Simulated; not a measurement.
The input, for the program:

```yaml
crystal:
  periodic: [false, false, false]
  atoms:
    - {symbol: Al, position_ang: [0.084376, 0.005225, 1.582664]}
    - {symbol: N, position_ang: [-0.080498, 0.013599, -0.198342]}
    - {symbol: C, position_ang: [-0.003878, -0.018825, -1.384322]}
basis:
  gaussian: {orbitals: def2-SVPD}
magnetization: {spin_polarized: true, initial_magnetization: 2}
correlation: {method: ccsd_t, electrons: outside_noble_gas}
output: {forces: true}
```

```sh
$ dft run in.yaml --threads 1 --pin off --events-out ev --progress --plain --max-ram 2393MiB
```

Output:

```
610 factors; integrals over basis functions are off by at most 1.3e-3 eV
mean field evaluation 1: about -9082.8488 eV, gradient 2.2e1 eV
mean field evaluation 2: about -9082.9367 eV, gradient 2.2e1 eV
mean field evaluation 4: about -9087.7162 eV, gradient 5.0e0 eV
mean field evaluation 8: about -9089.0422 eV, gradient 3.4e-1 eV
mean field evaluation 16: about -9089.0622 eV, gradient 2.8e-6 eV
mean field evaluation 32: about -9089.0621 eV, gradient 4.2e-2 eV
mean field evaluation 64: about -9086.7950 eV, gradient 2.6e-6 eV
mean field evaluation 96: about -9089.0484 eV, gradient 8.0e-1 eV
mean field evaluation 128: about -9089.0612 eV, gradient 4.3e-2 eV
mean field evaluation 160: about -9084.1503 eV, gradient 1.9e1 eV
...
cycle  11  -8.36604445 eV  change   -1.4e-9 eV  update   1.3e-8
cycle  12  -8.36604445 eV  change  -8.3e-11 eV  update   1.2e-8
cycle  13  -8.36604445 eV  change   -3.3e-9 eV  update   1.0e-8
cycle  14  -8.36604446 eV  change   -4.2e-9 eV  update   1.1e-8
cycle   1  -8.36604438 eV  update   8.4e-8
cycle   2  -8.36604434 eV  change    3.2e-8 eV  update   2.3e-8
cycle   3  -8.36604434 eV  change    1.4e-9 eV  update   8.8e-9
cycle   4  -8.36604434 eV  change    4.9e-9 eV  update   4.5e-9
cycle   5  -8.36604434 eV  change    1.1e-9 eV  update   2.4e-9
cycle   6  -8.36604434 eV  change   9.9e-10 eV  update   1.4e-9
perturbative correction -0.41767662 eV, -0.0153493328 hartree
the calculation of the forces begins
Total energy: -9097.84594696 eV, -334.3396718093 hartree
Atom 0 at     0.084376     0.005225     1.582664 Å, force     0.038768     0.004680     0.887999 eV/Å
Atom 1 at    -0.080498     0.013599    -0.198342 Å, force    -0.032018     0.006771     0.017228 eV/Å
Atom 2 at    -0.003878    -0.018825    -1.384322 Å, force    -0.006749    -0.011451    -0.905227 eV/Å
Dipole moment:     0.026644     0.005521     0.772989 e Å
```

Forces (eV/Å):
```
Al   0.039  0.005  0.888
N   -0.032  0.007  0.017
C   -0.007 -0.011 -0.905
```

Ran on 1 thread of Arm Neoverse V1, shared host: 42 s wall, 0.37 GiB peak host memory.
